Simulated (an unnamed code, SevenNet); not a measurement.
# Ladder of methods for the cohesive energy of rock-salt SrO

Reference value: 5.23 ± 0.03 eV/atom (worked out here from tabulated enthalpies at 298 K, copied from a table, unchecked, brought to a static lattice with a Debye model, atoms in their spin–orbit ground levels; inputs from the CRC Handbook).

```json
[
 {"level (code)": "SevenNet-l3i5", "value (eV/atom)": "4.84", "cell (Å³/atom)": "17.64"},
 {"level (code)": "LDA (unnamed code)", "value (eV/atom)": "5.93", "cell (Å³/atom)": "16.23"},
 {"level (code)": "PBE (unnamed code)", "value (eV/atom)": "5.09", "cell (Å³/atom)": "17.52"},
 {"level (code)": "PBEsol (unnamed code)", "value (eV/atom)": "5.41", "cell (Å³/atom)": "16.80"},
 {"level (code)": "PBE-D3(BJ) (unnamed code)", "value (eV/atom)": "5.33", "cell (Å³/atom)": "17.07"},
 {"level (code)": "PBEsol-D3(BJ) (unnamed code)", "value (eV/atom)": "…", "cell (Å³/atom)": "16.34"},
 {"level (code)": "rVV10 (unnamed code)", "value (eV/atom)": "5.33", "cell (Å³/atom)": "17.49"},
 {"level (code)": "r²SCAN-D4 (unnamed code)", "value (eV/atom)": "…", "cell (Å³/atom)": "17.06"},
 {"level (code)": "r²SCAN+rVV10 (unnamed code)", "value (eV/atom)": "…", "cell (Å³/atom)": "16.98"},
 {"level (code)": "PBE0 (unnamed code)", "value (eV/atom)": "4.92", "cell (Å³/atom)": "17.10"},
 {"level (code)": "r²SCANh (unnamed code)", "value (eV/atom)": "5.19", "cell (Å³/atom)": "17.08"},
 {"level (code)": "Hartree–Fock (unnamed code)", "value (eV/atom)": "…", "cell (Å³/atom)": "17.80"}
]
```

**Question.** Some entries are withheld; supply them.

**Answer.** 
- PBEsol-D3(BJ) (unnamed code), value (eV/atom): 5.68
- r²SCAN-D4 (unnamed code), value (eV/atom): 5.36
- r²SCAN+rVV10 (unnamed code), value (eV/atom): 5.44
- Hartree–Fock (unnamed code), value (eV/atom): 3.36

Errors against the reference: SevenNet-l3i5 -0.39 eV/atom, LDA +0.70 eV/atom, PBE -0.14 eV/atom, PBEsol +0.18 eV/atom, PBE-D3(BJ) +0.10 eV/atom, PBEsol-D3(BJ) +0.45 eV/atom, rVV10 +0.10 eV/atom, r²SCAN-D4 +0.13 eV/atom, r²SCAN+rVV10 +0.21 eV/atom, PBE0 -0.31 eV/atom, r²SCANh -0.04 eV/atom, Hartree–Fock -1.87 eV/atom.

Leaving aside SevenNet-l3i5 (doubt noted below): Once the reference is moved by up to 0.20 eV/atom (a margin picked here for doubts on the reference and the settings) and values within 0.03 eV/atom count as equal, the nearest can be r²SCANh (-0.04 eV/atom), PBE-D3(BJ) (+0.10 eV/atom), rVV10 (+0.10 eV/atom), r²SCAN-D4 (+0.13 eV/atom), PBE (-0.14 eV/atom), PBEsol (+0.18 eV/atom) or r²SCAN+rVV10 (+0.21 eV/atom). Farthest off among them: Hartree–Fock (-1.87 eV/atom).

Free atoms are spin-polarised, in the lowest state found; at levels without +SOC their spin–orbit coupling is left out.  SevenNet-l3i5: free atoms can lie outside what these potentials were trained on. Each level is taken at its own relaxed cell. Cutoffs and k meshes differ between the levels. The unnamed code's density-functional and Hartree–Fock values are scalar-relativistic unless marked +SOC, with PAW data made under PBE.

Machine-learned potentials (SevenNet-l3i5) are trained on DFT data: a solid inside that data is no test of them.

Differences are worked out from the printed values.
